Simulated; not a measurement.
## How the LO phonon frequency at L of zinc-blende BAs moves with the method

No measured value is used here.

| level (code) | value (cm⁻¹) | cell (Å³/atom) |
|---|---|---|
| LDA | 713 | 13.25 |
| PBE | ___ | 13.90 |
| revPBE | 676 | 14.11 |
| RPBE | 673 | 14.18 |
| PBE-D3(BJ) | 707 | 13.52 |
| r²SCAN | 706 | 13.68 |
| r²SCAN+rVV10 | 711 | 13.61 |
| r²SCAN0 | ___ | 13.47 |
| r²SCANh | ___ | 13.60 |
| Hartree–Fock | 758 | 14.06 |

Question: What belongs in the gaps?

Answer: 
- PBE, value (cm⁻¹): 684
- r²SCAN0, value (cm⁻¹): 734
- r²SCANh, value (cm⁻¹): 718

PBE-D3(BJ): the dispersion coefficients are held fixed in the derivatives. Each level is taken at its own relaxed cell. Cutoffs and k meshes differ between the levels. The program's density-functional and Hartree–Fock values are scalar-relativistic unless marked +SOC, with PAW data made under PBE.
